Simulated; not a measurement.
# Structure relaxation of NbAl

The calculation used DFT PBE, scalar-relativistic, plane waves, PAW. Cutoff 420 eV, Γ-centred k mesh, Gaussian smearing, no spin polarisation in the final step.

NbAl was placed on the rock salt structure type (Fm-3m, No. 225), with Nb in place of Na, Al in place of Cl, at a guessed volume.

```
Al Nb
1.0
     0.00000    2.50339    2.50339
     2.50339    0.00000    2.50339
     2.50339    2.50339    0.00000
Al Nb
1 1
Cartesian
  2.5034 2.5034 2.5034
  0.0000 0.0000 0.0000
```

Cell and atoms relax at zero pressure; the relaxation can't lower the symmetry of the start. After a coarse first stage the cell is made exact in the group found at 0.06 Å.

The zero of energy is the elements' standard structures at the same level; no fitted shifts are applied.

(1) Describe the relaxed structure.

(2) What are its volume, energy, density and gap?

## Answers

(1) It keeps Fm-3m (No. 225). The result has the rock salt structure. Conventional cell: a = 5.285 Å. Around Al lie 6 Nb at 2.64 Å; around Nb lie 6 Al at 2.64 Å.

```xyz
2
Lattice="0.0000 2.6423 2.6423 2.6423 0.0000 2.6423 2.6423 2.6423 0.0000" Properties=species:S:1:pos:R:3 pbc="T T T"
Al    2.6423    2.6423    2.6423
Nb    0.0000    0.0000    0.0000
```

(2) The volume per atom is 18.45 Å³, the density is 5.40 g/cm³ and the energy over the elements is 0.25 eV/atom. The gap on the 18×18×18 mesh is 0 eV (a metal).

The final run used a 18×18×18 mesh on its 2-atom cell and 0.10 eV smearing. For metals, differences of a few meV/atom aren't resolved. Symmetry constrained the relaxation, so the result can be a saddle point. The steps took about 17 core-seconds in all.

Cost: 3 runs of about 0.28 core-minutes in all, on Arm Neoverse V2 (shared hosts).